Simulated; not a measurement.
System: tellurium atom, Te (charge 0, triplet).

Property: singlet-triplet gap (E(singlet) - E(triplet); the singlet is one closed-shell determinant, which may describe it poorly; each state is the SCF solution reached for its spin; for the singlet the Hartree-Fock reference is unstable and T1 is 0.011), in kJ/mol. Valence correlation only, unless marked. Open shells are spin-unrestricted. No spin-orbit coupling. The frozen core is the preceding noble-gas configuration, with the filled d and f shells of earlier blocks. In def2 rows, elements after Kr have scalar-relativistic effective core potentials. CBS marks a two-point X^-3 extrapolation of the correlation energy; Hartree-Fock from the larger set. [CCSD(T)-MP2]/basis is that difference in the basis named.

```
level                                                          program  singlet-triplet gap (kJ/mol)
-------------------------------------------------------------  -------  ----------------------------
HF/def2-TZVPPD                                                 unnamed                         179.9
BHLYP/def2-TZVPD                                               unnamed                         131.4
MP2/def2-SVPD                                                  unnamed                         150.8
MP2/def2-QZVPPD                                                unnamed                         137.4
CCSD/def2-TZVPPD                                               unnamed                         113.4
CCSD/CBS(def2-TZVPPD,def2-QZVPPD)                              unnamed                         106.8
CCSD(T)/def2-TZVPPD                                            unnamed                         104.2
RI-MP2/CBS(def2-TZVPPD,def2-QZVPPD)+[CCSD(T)-MP2]/def2-SVPD    unnamed                          95.8
RI-MP2/CBS(def2-TZVPPD,def2-QZVPPD)+[CCSD(T)-MP2]/def2-TZVPPD  unnamed                          94.3
CCSD(T)/CBS(def2-TZVPPD,def2-QZVPPD)                           unnamed                          97.1
```

The program is a quantum-chemistry and plane-wave code.
